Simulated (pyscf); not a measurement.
Thermochemistry of product channels of F–Si(F)(F)–O–Si(F)(F)–F + F–CH•–F on the doublet surface, in eV, from ωB97M-D3(BJ)/def2-TZVP energies (ideal gas, 1 atm, RRHO with modes under 100 cm⁻¹ raised to 100, one conformer, R ln 2 for chiral ones without a mode under 150 cm⁻¹). Optimised with ωB97X-D3(BJ)/def2-SVP in PySCF.

```
products                                                   ΔE  ΔH(298 K)  ΔG(298 K)  ΔG(1200 K)
------------------------------------------------------  -----  ---------  ---------  ----------
F–Si•(F)–F + F–CH(F)–O–Si(F)(F)–F                           …      +1.52      +1.52       +1.55
F–CH(F)–Si(F)(F)–F + •O–Si(F)(F)–F                      +2.67      +2.66      +2.59           …
F–C•(F)–Si(F)(F)–O–Si(F)(F)–F + hydrogen fluoride (HF)      …      +1.51      +1.56       +1.61
```

**Question.** What belongs in the gaps?

**Answer.** 
- F–Si•(F)–F + F–CH(F)–O–Si(F)(F)–F, ΔE: +1.47
- F–CH(F)–Si(F)(F)–F + •O–Si(F)(F)–F, ΔG(1200 K): +2.38
- F–C•(F)–Si(F)(F)–O–Si(F)(F)–F + hydrogen fluoride (HF), ΔE: +1.54

These are energies of the channels, which say nothing of barriers. F–C•(F)–Si(F)(F)–O–Si(F)(F)–F lies 0.22 eV over its isomer F–C•(O–Si(F)(F)–F)–Si(F)(F)–F (electronic energy, ωB97M-D3(BJ)).
